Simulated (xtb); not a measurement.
xtb input (GFN-FF):

```bash
xtb mol.xyz --gfnff --opt tight --chrg 0 --uhf 0
```
mol.xyz:
```
10

C      0.59753466     1.74308735     0.00415876
C      0.59953286     0.40913995     0.00070042
C     -0.59953286    -0.40913995    -0.00070042
C     -0.59753466    -1.74308735    -0.00415876
H      1.51677473     2.31296276     0.00508382
H     -0.32918900     2.30525528     0.00617206
H      1.54641423    -0.12382865    -0.00124931
H     -1.54641423     0.12382865     0.00124931
H      0.32918900    -2.30525528    -0.00617206
H     -1.51677473    -2.31296276    -0.00508382
```

End of the output:

```
         :::::::::::::::::::::::::::::::::::::::::::::::::::::
         ::                     SUMMARY                     ::
         :::::::::::::::::::::::::::::::::::::::::::::::::::::
         :: total energy              -1.725861065288 Eh    ::
         :: gradient norm              0.000088408842 Eh/a0 ::
         ::.................................................::
         :: bond energy               -1.818400852018 Eh    ::
         :: angle energy               0.000975395487 Eh    ::
         :: torsion energy             0.000000000000 Eh    ::
         :: repulsion energy           0.099077265515 Eh    ::
         :: electrostat energy        -0.004354700503 Eh    ::
         :: dispersion energy         -0.003605376250 Eh    ::
         :: HB energy                 -0.000000145771 Eh    ::
         :: XB energy                  0.000000000000 Eh    ::
         :: bonded atm energy          0.000447348252 Eh    ::
         :: external energy            0.000000000000 Eh    ::
         :: add. restraining           0.000000000000 Eh    ::
         :: total charge              -0.000000000000 e     ::
         :::::::::::::::::::::::::::::::::::::::::::::::::::::

           -------------------------------------------------
          |                Property Printout                |
           -------------------------------------------------

molecular dipole:
                 x           y           z       tot (Debye)
 q only:       -0.000       0.000       0.000       0.000
           -------------------------------------------------
          |                Geometry Summary                 |
           -------------------------------------------------

      molecular mass/u    :       54.0905881
   center of mass at/Å    :       -0.0000000      -0.0000000      -0.0000000
  moments of inertia/u·Å² :        0.1188796E+02   0.1115420E+03   0.1234300E+03
rotational constants/cm⁻¹ :        0.1418042E+01   0.1511326E+00   0.1365765E+00

 * 8 selected distances

     #   Z          #   Z                                           value/Å
     1   6 C        2   6 C                                       1.3256236
     3   6 C        4   6 C                                       1.3256236 (max)
     1   6 C        5   1 H                                       1.0729966
     1   6 C        6   1 H                                       1.0721114
     2   6 C        7   1 H                                       1.0778341
Note: The following floating-point exceptions are signalling: IEEE_UNDERFLOW_FLAG IEEE_DENORMAL
normal termination of xtb
     3   6 C        8   1 H                                       1.0778341
     4   6 C        9   1 H                                       1.0721114 (min)
     4   6 C       10   1 H                                       1.0729966

 * 2 distinct bonds (by element types)

   Z      Z             #   av. dist./Å        max./Å        min./Å
   1 H    6 C           6     1.0743140     1.0778341     1.0721114
   6 C    6 C           2     1.3256236     1.3256236     1.3256236

optimized geometry written to: xtbopt.xyz

           -------------------------------------------------
          | TOTAL ENERGY               -1.725861065288 Eh   |
          | GRADIENT NORM               0.000088408842 Eh/α |
           -------------------------------------------------
########################################################################
[WARNING] Runtime exception occurred
-1- gfnff_setup: Could not read topology file.
########################################################################

------------------------------------------------------------------------
------------------------------------------------------------------------
 total:
 SCF:
 ANC optimizer:
```
